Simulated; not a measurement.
Input (RPA@PBE/cc-pV(Q+d)Z):
A basis named .json is the Basis Set Exchange file of that set.

Input:
```yaml
crystal:
  periodic: [false, false, false]
  atoms:
    - {symbol: Al, position_ang: [0.08830293, 0.05630075, 0.00075444]}
    - {symbol: F, position_ang: [-1.33568991, -0.85161768, -0.01141179]}
    - {symbol: F, position_ang: [-0.12697174, 1.54065567, -0.66130369]}
    - {symbol: F, position_ang: [1.33511297, -0.77036129, 0.67162574]}
basis:
  gaussian:
    orbitals: cc-pV_Q+d_Z.json
hamiltonian:
  xc: pbe
total_charge: 1
magnetization: {spin_polarized: true, initial_magnetization: 1}
correlation: {method: rpa, electrons: outside_noble_gas}
```

End of the output:

```
1439 factors; integrals over basis functions are off by at most 9.5e-4 eV
mean field: 1.07 GiB planned
mean field evaluation 1: about -14719.4871 eV, gradient 7.3e1 eV
mean field evaluation 2: about -14719.4853 eV, gradient 7.3e1 eV
mean field evaluation 4: about -14723.2628 eV, gradient 5.0e1 eV
mean field evaluation 8: about -14733.2265 eV, gradient 9.3e-1 eV
mean field evaluation 16: about -14733.2303 eV, gradient 6.5e-3 eV
mean field evaluation 32: about -14731.9867 eV, gradient 9.2e-5 eV
mean field evaluation 64: about -14733.0172 eV, gradient 1.8e0 eV
mean field evaluation 96: about -14732.9911 eV, gradient 6.2e0 eV
mean field evaluation 128: about -14732.1054 eV, gradient 3.6e0 eV
mean field -14733.23028550 eV, -541.4362264501 hartree, gradient 4.2e-6 eV, S^2 0.752485; 11 other end points of the search recorded, 0 dependent functions left out
8 core orbitals not correlated
reference -14694.22317247 eV, -540.0027414861 hartree; 12, 11 occupied and 209, 210 virtual orbitals, 1439 factors
Total energy: -14733.28275604 eV, -541.4381547069 hartree
```
